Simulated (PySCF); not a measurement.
# MgNH3S (SMILES [NH2][Mg][SH]) at SCS-MP2/6-311+G(d) (Cartesian functions)

What is the vertical electron affinity of MgNH3S at SCS-MP2/6-311+G* (Cartesian functions)? The job is set up through a Python script.

The calculation is run with PySCF 2.14.0.

3 further runs of the same task are left out: 3 set aside as unsound or not needed.

## (1) Starting point

The species is MgNH3S (6 atoms), meant as a singlet with charge 0. As SMILES, `[NH2][Mg][SH]`. The shape is that of a PBE0-D4/def2-TZVP optimisation.

Bond lengths: N1–Mg2 1.879 Å, Mg2–S3 2.290 Å, N1–H4 1.009 Å, N1–H5 1.009 Å, S3–H6 1.345 Å. Angles: N1–Mg2–S3 179.2°, Mg2–N1–H4 126.4°, Mg2–N1–H5 126.4°, Mg2–S3–H6 92.8°, H4–N1–H5 107.3°.

## (2) The energy at SCS-MP2/6-311+G(d) (Cartesian functions)

File job.py:

```python
from pyscf import gto, mp

molecule = gto.Mole()
molecule.atom = '''
N     -1.949819     0.365851    -2.107989
Mg     0.088439    -0.000945     0.776488
S      2.527887    -0.435582     4.324827
H     -2.227042     1.970228    -3.099718
H     -2.963657    -1.006846    -2.957988
H      4.603751    -1.013649     2.977264
'''
molecule.cart = True
molecule.unit = 'bohr'
molecule.spin = 0
molecule.basis = '6-311+g*'
molecule.max_memory = 1860
molecule.verbose = 4
molecule.build()

calc0 = molecule.RHF()
calc0.kernel()

pt = mp.MP2(calc0, frozen=7).run()
etot = calc0.e_tot + 1.2 * pt.e_corr_os + pt.e_corr_ss / 3
print('Final energy', etot)
```

Command:

```console
$ OMP_NUM_THREADS=1 python job.py
```

Standard output:

```text
PySCF version 2.14.0

[... 61 lines left out ...]
converged SCF energy = -653.415192061944
[... 1 line left out ...]
******** <class 'pyscf.mp.mp2.RMP2'> ********
nocc = 12, nmo = 87
frozen orbitals 7
E(RMP2) = -653.866448785198  E_corr = -0.451256723254906
E(SCS-RMP2) = -653.857974682511  E_corr = -0.442782620567917
E_corr(same-spin) = -0.113913977697658
E_corr(oppo-spin) = -0.337342745557248
Final energy -653.8579746825114
```

It took 2 s on 1 thread of Arm Neoverse V2, shared host; peak memory 0.23 GiB.

## (3) The doublet anion at the same level

File calc.py:

```python
from pyscf import gto, mp

mol = gto.M(
    atom='''
N     -1.949819     0.365851    -2.107989
Mg     0.088439    -0.000945     0.776488
S      2.527887    -0.435582     4.324827
H     -2.227042     1.970228    -3.099718
H     -2.963657    -1.006846    -2.957988
H      4.603751    -1.013649     2.977264
''',
    cart=True,
    charge=-1,
    unit='bohr',
    max_memory=1860,
    verbose=4,
    spin=1,
    basis='6-311+g*',
)

mf = mol.UHF()
mf.kernel()
if not mf.converged:
    mf = mf.newton().run(mf.mo_coeff, mf.mo_occ)

pt = mp.MP2(mf, frozen=7).run()
etot = mf.e_tot + 1.2 * pt.e_corr_os + pt.e_corr_ss / 3
print('E = %.10f Eh' % etot)
```

Command:

```console
$ OMP_NUM_THREADS=1 python calc.py
```

Standard output:

```text
PySCF version 2.14.0

[... 115 lines left out ...]
converged SCF energy = -653.405295743037  <S^2> = 0.75220689  2S+1 = 2.0022057
[... 1 line left out ...]
******** <class 'pyscf.mp.ump2.UMP2'> ********
nocc = (np.int64(13), np.int64(12)), nmo = (87, 87)
frozen orbitals 7
E(UMP2) = -653.865160822088  E_corr = -0.459865079051212
E(SCS-UMP2) = -653.854586305887  E_corr = -0.449290562849657
E_corr(same-spin) = -0.118324075398228
E_corr(oppo-spin) = -0.341541003652985
E = -653.8545863059 Eh
```

It took 4.2 s on 1 thread of Arm Neoverse V2, shared host; peak memory 0.24 GiB.

## (4) Results

Level: SCS-MP2/6-311+G* (Cartesian functions), 7 core orbitals frozen.

```
                                                                 quantity          value
                                             singlet MgNH3S: total energy  -653.85797 Eh
                     singlet MgNH3S: dipole moment (Hartree–Fock density)         2.15 D
                      singlet MgNH3S: HOMO energy (Hartree–Fock orbitals)       -9.74 eV
                      singlet MgNH3S: LUMO energy (Hartree–Fock orbitals)        0.32 eV
                    singlet MgNH3S: HOMO–LUMO gap (Hartree–Fock orbitals)       10.06 eV
              singlet MgNH3S: correlation energy (7 core orbitals frozen)     -442.8 mEh
                                              doublet anion: total energy  -653.85459 Eh
doublet anion: HOMO energy (Hartree–Fock orbitals) (highest over α and β)        0.21 eV
 doublet anion: LUMO energy (Hartree–Fock orbitals) (lowest over α and β)        2.87 eV
               doublet anion: correlation energy (7 core orbitals frozen)     -449.3 mEh
                         doublet anion: ⟨S²⟩ of the reference determinant          0.752
                        vertical electron affinity (to the doublet anion)      -0.092 eV
```

In words: The anion lies 0.09 eV (8.9 kJ/mol) above the neutral: the electron isn't bound at this level, and such a value depends on the basis. Mulliken charges (doublet anion) of the mean-field density run from -1.38 on N1 to +0.31 on H4; in a basis this large or diffuse they mean little. The HOMO (doublet anion) lies at positive energy, 0.21 eV: the electron is unbound at this level or held by a compact basis; values depend on the basis.
